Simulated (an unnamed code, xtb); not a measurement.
# C4HF: 4 structures ranked

4 gas-phase structures of C4HF, found in a search over its isomers (lower ones may exist). Each was relaxed with GFN2-xTB:

A. `C#CC#CF`, a singlet
B. `[C]=C=C=CF`, a singlet
C. `[C]=CC#CF`, a singlet
D. a singlet given by its coordinates

D (Å):

```xyz
6

C    -2.0332   -0.5176    2.2979
C    -1.2378    0.4500    2.5470
C    -1.1294   -0.1819    1.1165
C    -0.6156   -0.2175    0.0137
F    -0.5624    1.4304    3.0701
H    -0.2069   -0.2869   -0.9508
```

Close contacts (Å): C1–C2 1.28, C1–C3 1.52, C2–C3 1.57, C2–F5 1.30, C3–C4 1.22, C4–H6 1.05.

**Question.** Make a reasoned guess at their ranking by r2SCAN-D4/def2-SVP single-point energy.

**Answer.** Calculated order at r2SCAN-D4/def2-SVP: A (0.000), B (1.766), D (2.163), C (2.306) eV.

Energies above the lowest of each column, in eV; the last columns are at PBE0-D3(BJ)/def2-SVP geometries and were run for some of them only (a dash: not run or not comparable):

```json
{"structure": "A", "GFN2-xTB": "0.000", "HF/STO-3G": "0.000", "r2SCAN-D4/def2-SVP": "0.000", "PBE0-D3(BJ)/def2-SVP": "0.000", "CCSD(T)/def2-TZVP": "0.000"}
{"structure": "B", "GFN2-xTB": "2.512", "HF/STO-3G": "2.407", "r2SCAN-D4/def2-SVP": "1.766", "PBE0-D3(BJ)/def2-SVP": "1.867", "CCSD(T)/def2-TZVP": "1.751"}
{"structure": "D", "GFN2-xTB": "2.214", "HF/STO-3G": "3.210", "r2SCAN-D4/def2-SVP": "2.163", "PBE0-D3(BJ)/def2-SVP": "2.220", "CCSD(T)/def2-TZVP": "2.240"}
{"structure": "C", "GFN2-xTB": "2.625", "HF/STO-3G": "2.413", "r2SCAN-D4/def2-SVP": "2.306", "PBE0-D3(BJ)/def2-SVP": "–", "CCSD(T)/def2-TZVP": "–"}
```

Every level run on A puts it lowest or level with the lowest. Frequencies (PBE0-D3(BJ)/def2-SVP) were run for A, B, D alone. Large T1 diagnostics make some coupled-cluster values less sure.

Over these structures GFN2-xTB departs from r2SCAN-D4/def2-SVP by 0.254 eV on average once a common shift is removed. The r2SCAN-D4/def2-SVP energy: about 0.83 s on a shared host (unnamed code).
